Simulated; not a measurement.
The Al1–Cl2 bond of AlCl is stretched (multiplicity 1).


Frozen-core correlation.

Run with an electronic-structure code. Values without a source in brackets are computed.

FIC-MRCISD+Q on CASSCF(10,8)/cc-pV(D+d)Z, total energies (hartree):

| R (Å) | CASSCF | MRCISD | weight c² of the reference |
|---|---|---|---|
| 2.160 | -701.530463 | -701.688928 | 0.93224 |
| 3.780 | -701.415247 | -701.568845 | 0.93426 |
| 8.641 | -701.361517 | -701.514028 | 0.92607 |

**Question.** Add the Davidson correction (E_MRCISD − E_CASSCF)(1 − c²)/c² and give the energies above the first point at the three levels.

**Answer.** 
Corrections (hartree): -0.011518, -0.010808, -0.012175. Above the first point (kcal/mol):
- R = 3.780 Å: CASSCF 72.3, MRCISD 75.4, with the correction 75.8
- R = 8.641 Å: CASSCF 106.0, MRCISD 109.8, with the correction 109.3
